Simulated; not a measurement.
Nudged elastic band run: AlClFH2

Input:

```yaml
crystal:
  periodic: [false, false, false]
  atoms:
    - { symbol: Al, position_ang: [0.139757, -0.1697, 0.668227] }
    - { symbol: Cl, position_ang: [-0.811177, 1.317204, 2.318608] }
    - { symbol: H, position_ang: [1.514539, 0.427226, 0.18741] }
    - { symbol: H, position_ang: [-1.01903, -0.715668, -0.246453] }
    - { symbol: F, position_ang: [0.175911, -0.859061, 2.272208] }
magnetization:
  spin_polarized: true
  initial_magnetization: 1
basis:
  gaussian: { orbitals: def2-SVP }
hamiltonian:
  xc: b3lyp
  dispersion: d4
neb:
  order_check: false
  images: 9
  f_tol: 0.03
  max_iterations: 60
  final_atoms:
    - { symbol: Al, position_ang: [0.13483439, 0.0946711, 0.00231438] }
    - { symbol: Cl, position_ang: [-0.13800189, -0.09689468, 2.1020627] }
    - { symbol: H, position_ang: [1.49135945, 0.72936063, -0.47870759] }
    - { symbol: H, position_ang: [-1.04040031, -0.41272955, -0.91187442] }
    - { symbol: F, position_ang: [-0.44779164, -0.3144065, 4.48620494] }
  initial_path:
    images:
      - { positions_ang: [[0.139757, -0.1697, 0.668227], [-0.811177, 1.317204, 2.318608], [1.514539, 0.427226, 0.18741], [-1.01903, -0.715668, -0.246453], [0.175911, -0.859061, 2.272208]] }
      - { positions_ang: [[0.14521384, -0.1319963, 0.53731659], [-0.69519916, 1.04855202, 2.34709949], [1.51345668, 0.45814468, 0.04033569], [-1.00012066, -0.67572539, -0.38999763], [0.03664929, -0.69897401, 2.66524586]] }
      - { positions_ang: [[0.15067067, -0.0942926, 0.40640618], [-0.57922132, 0.77990004, 2.37559098], [1.51237437, 0.48906335, -0.10673862], [-0.98121131, -0.63578277, -0.53354225], [-0.10261241, -0.53888701, 3.05828371]] }
      - { positions_ang: [[0.15612751, -0.0565889, 0.27549577], [-0.46324347, 0.51124806, 2.40408248], [1.51129205, 0.51998203, -0.25381293], [-0.96230197, -0.59584016, -0.67708688], [-0.24187412, -0.37880002, 3.45132157]] }
      - { positions_ang: [[0.16158435, -0.0188852, 0.14458536], [-0.34726563, 0.24259608, 2.43257397], [1.51020973, 0.5509007, -0.40088724], [-0.94339262, -0.55589755, -0.82063151], [-0.38113582, -0.21871303, 3.84435943]] }
      - { positions_ang: [[0.16704118, 0.0188185, 0.01367495], [-0.23128779, -0.0260559, 2.46106546], [1.50912741, 0.58181938, -0.54796155], [-0.92448328, -0.51595493, -0.96417613], [-0.52039753, -0.05862604, 4.23739728]] }
      - { positions_ang: [[0.16059982, 0.03398902, 0.01140283], [-0.21263061, -0.04022366, 2.38926491], [1.50557382, 0.61132763, -0.53411076], [-0.94766668, -0.49530986, -0.95371579], [-0.50587635, -0.10978213, 4.28715881]] }
      - { positions_ang: [[0.15415847, 0.04915954, 0.00913072], [-0.19397343, -0.05439142, 2.31746435], [1.50202023, 0.64083588, -0.52025997], [-0.97085009, -0.47466478, -0.94325545], [-0.49135517, -0.16093822, 4.33692035]] }
      - { positions_ang: [[0.14771711, 0.06433006, 0.0068586], [-0.17531625, -0.06855917, 2.2456638], [1.49846663, 0.67034413, -0.50640918], [-0.9940335, -0.4540197, -0.9327951], [-0.47683399, -0.21209431, 4.38668188]] }
      - { positions_ang: [[0.14127575, 0.07950058, 0.00458649], [-0.15665907, -0.08272693, 2.17386325], [1.49491304, 0.69985238, -0.49255839], [-1.0172169, -0.43337463, -0.92233476], [-0.46231282, -0.2632504, 4.43644341]] }
      - { positions_ang: [[0.13483439, 0.0946711, 0.00231438], [-0.13800189, -0.09689468, 2.1020627], [1.49135945, 0.72936063, -0.47870759], [-1.04040031, -0.41272955, -0.91187442], [-0.44779164, -0.3144065, 4.48620494]] }
```

Command:

```bash
$ dft run input.yaml --threads 1 --pin off --max-ram 2048MiB --backend cpu --events-out ev --progress --plain --runs-dir out
```

Output, in part (warnings, iteration lines, the closing report on the highest movable image, with atoms numbered from 0):

```
NEB end point (image 0): max|allowed force component| = 1.910e-3 eV/Å (the criterion of neb.relax_end_points is 1.000e-2)
NEB end point (image 10): max|allowed force component| = 2.351e-4 eV/Å (the criterion of neb.relax_end_points is 1.000e-2)
NEB iter   1: max|band force component| = 1.437e1 eV/Å  barrier→ = 6.5189 eV  barrier← = 4.4506 eV  Δτ_max = 0.2000 Å  (632 SCF iters)
NEB iter   2: max|band force component| = 8.421e0 eV/Å  barrier→ = 4.8864 eV  barrier← = 2.8181 eV  Δτ_max = 0.1965 Å  (346 SCF iters)
NEB iter   3: max|band force component| = 4.647e0 eV/Å  barrier→ = 3.3649 eV  barrier← = 1.2966 eV  Δτ_max = 0.2000 Å  (362 SCF iters)
NEB iter   4: max|band force component| = 2.956e0 eV/Å  barrier→ = 2.4229 eV  barrier← = 0.3546 eV  Δτ_max = 0.1920 Å  (394 SCF iters)
NEB iter   5: max|band force component| = 1.217e0 eV/Å  barrier→ = 2.1100 eV  barrier← = 0.0418 eV  Δτ_max = 0.1902 Å  (398 SCF iters)
NEB iter   6: max|band force component| = 7.182e-1 eV/Å  barrier→ = 2.0683 eV  barrier← = 0.0000 eV  Δτ_max = 0.1017 Å  (402 SCF iters)
NEB iter   7: max|band force component| = 4.116e-1 eV/Å  barrier→ = 2.0502 eV  barrier← = -0.0181 eV  CI = image 9  Δτ_max = 0.1012 Å  (408 SCF iters)
NEB iter   8: max|band force component| = 3.319e-1 eV/Å  barrier→ = 2.0617 eV  barrier← = -0.0065 eV  CI = image 9  Δτ_max = 0.1005 Å  (413 SCF iters)
NEB iter   9: max|band force component| = 1.582e-1 eV/Å  barrier→ = 2.0662 eV  barrier← = -0.0020 eV  CI = image 9  Δτ_max = 0.0419 Å  (409 SCF iters)
NEB iter  10: max|band force component| = 1.060e-1 eV/Å  barrier→ = 2.0656 eV  barrier← = -0.0027 eV  CI = image 9  Δτ_max = 0.0402 Å  (392 SCF iters)
NEB iter  11: max|band force component| = 4.838e-2 eV/Å  barrier→ = 2.0662 eV  barrier← = -0.0021 eV  CI = image 9  Δτ_max = 0.1329 Å  (364 SCF iters)
NEB iter  12: max|band force component| = 6.542e-2 eV/Å  barrier→ = 2.0663 eV  barrier← = -0.0019 eV  CI = image 9  Δτ_max = 0.0669 Å  (392 SCF iters)
NEB iter  13: max|band force component| = 6.028e-2 eV/Å  barrier→ = 2.0674 eV  barrier← = -0.0009 eV  CI = image 9  Δτ_max = 0.0669 Å  (405 SCF iters)
NEB iter  14: max|band force component| = 1.100e-1 eV/Å  barrier→ = 2.0673 eV  barrier← = -0.0009 eV  CI = image 9  Δτ_max = 0.0333 Å  (419 SCF iters)
NEB iter  15: max|band force component| = 1.180e-1 eV/Å  barrier→ = 2.0680 eV  barrier← = -0.0003 eV  CI = image 9  Δτ_max = 0.0166 Å  (431 SCF iters)
NEB iter  16: max|band force component| = 8.081e-2 eV/Å  barrier→ = 2.0682 eV  barrier← = -0.0001 eV  CI = image 9  Δτ_max = 0.0166 Å  (374 SCF iters)
NEB iter  17: max|band force component| = 4.511e-2 eV/Å  barrier→ = 2.0682 eV  barrier← = -0.0001 eV  CI = image 9  Δτ_max = 0.0333 Å  (348 SCF iters)
NEB iter  18: max|band force component| = 4.779e-2 eV/Å  barrier→ = 2.0682 eV  barrier← = -0.0000 eV  CI = image 9  Δτ_max = 0.0667 Å  (377 SCF iters)
NEB iter  19: max|band force component| = 5.555e-2 eV/Å  barrier→ = 2.0683 eV  barrier← = -0.0000 eV  CI = image 9  Δτ_max = 0.0667 Å  (400 SCF iters)
NEB iter  20: max|band force component| = 6.368e-2 eV/Å  barrier→ = 2.0683 eV  barrier← = -0.0000 eV  CI = image 9  Δτ_max = 0.0666 Å  (386 SCF iters)
NEB iter  21: max|band force component| = 5.330e-2 eV/Å  barrier→ = 2.0683 eV  barrier← = -0.0000 eV  CI = image 9  Δτ_max = 0.1336 Å  (390 SCF iters)
NEB iter  22: max|band force component| = 8.270e-2 eV/Å  barrier→ = 2.0682 eV  barrier← = -0.0000 eV  CI = image 9  Δτ_max = 0.0668 Å  (427 SCF iters)
NEB iter  23: max|band force component| = 1.148e-1 eV/Å  barrier→ = 2.0681 eV  barrier← = -0.0001 eV  CI = image 9  Δτ_max = 0.0333 Å  (374 SCF iters)
NEB iter  24: max|band force component| = 5.208e-2 eV/Å  barrier→ = 2.0680 eV  barrier← = -0.0003 eV  CI = image 9  Δτ_max = 0.0334 Å  (365 SCF iters)
NEB iter  25: max|band force component| = 5.108e-2 eV/Å  barrier→ = 2.0676 eV  barrier← = -0.0007 eV  CI = image 9  Δτ_max = 0.0166 Å  (376 SCF iters)
NEB iter  26: max|band force component| = 2.629e-2 eV/Å  barrier→ = 2.0670 eV  barrier← = -0.0012 eV  CI = image 9  Δτ_max = 0.0000 Å  (966 SCF iters)
Total energy: -21860.13065188 eV, -803.3449841278 hartree
Atom 0 at     0.139548     0.080115     0.002375 Å, force     0.013213     0.002752     0.003586 eV/Å
Atom 1 at    -0.188424    -0.102243     2.095215 Å, force    -0.029147    -0.012588    -0.005843 eV/Å
Atom 2 at     1.508078     0.702457    -0.460306 Å, force    -0.001308     0.000584     0.005601 eV/Å
Atom 3 at    -1.022688    -0.428413    -0.927710 Å, force     0.000413     0.001526    -0.005534 eV/Å
Atom 4 at    -0.436515    -0.251915     4.490426 Å, force     0.016829     0.007725     0.002191 eV/Å
Dipole moment:     0.079905     0.045847    -0.563977 e Å
```

The run converged. The highest image is an end point: on this band no image between the ends rises above it. A vibrational analysis next to that end finds imaginary modes (86i, 68i cm⁻¹), so it isn't a minimum.

Final band (atoms are numbered from 1 in the order of the input):

```csv
image,path coordinate (Å),energy (eV),Al1–F5 (Å)
0,0.00,0.00,1.75
1,0.51,0.14,1.76
2,1.01,0.62,1.89
3,1.52,1.47,2.42
4,2.02,1.71,2.96
5,2.52,1.78,3.40
6,3.03,1.84,3.76
7,3.52,1.92,4.10
8,4.02,2.00,4.38
9,4.52,2.07,4.54
10,4.58,2.07,4.54
```

The run took 5.8 min on 1 thread of Intel(R) Xeon(R) 6975P-C (Granite Rapids), on a shared host, peak memory 0.17 GiB.
